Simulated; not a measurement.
Input for the program: R-r2SCAN/def2-TZVPPD on CH2O2 (SMILES O=CO) with ghost functions, monomers drawn apart or pushed together. Files ending in .json are basis or fitting sets from the Basis Set Exchange.

Input:
```yaml
crystal:
  periodic: [false, false, false]
  atoms:
    - {symbol: O, position_ang: [-0.18632551, -1.33888476, 2.22520029]}
    - {symbol: C, position_ang: [-0.20137315, -0.40630676, 2.98462502]}
    - {symbol: O, position_ang: [-0.08561377, 0.87878018, 2.64869752]}
    - {symbol: H, position_ang: [-0.31527466, -0.50125789, 4.07263679]}
    - {symbol: H, position_ang: [0.01631557, 0.94955976, 1.67246262]}
basis:
  gaussian:
    orbitals: def2-TZVPPD.json
    ghost_atoms:
      - {symbol: S, position_ang: [0.17158978, 0.50636564, -0.42564313]}
      - {symbol: H, position_ang: [0.09049469, -0.71357678, 0.13820265]}
      - {symbol: H, position_ang: [-1.15546315, 0.57069981, -0.62406380]}
hamiltonian:
  xc: {name: r2SCAN}
scf: {lower_state_search: off}
```

Question: What total energy does the run end on?

Answer: -189.7533 hartree.
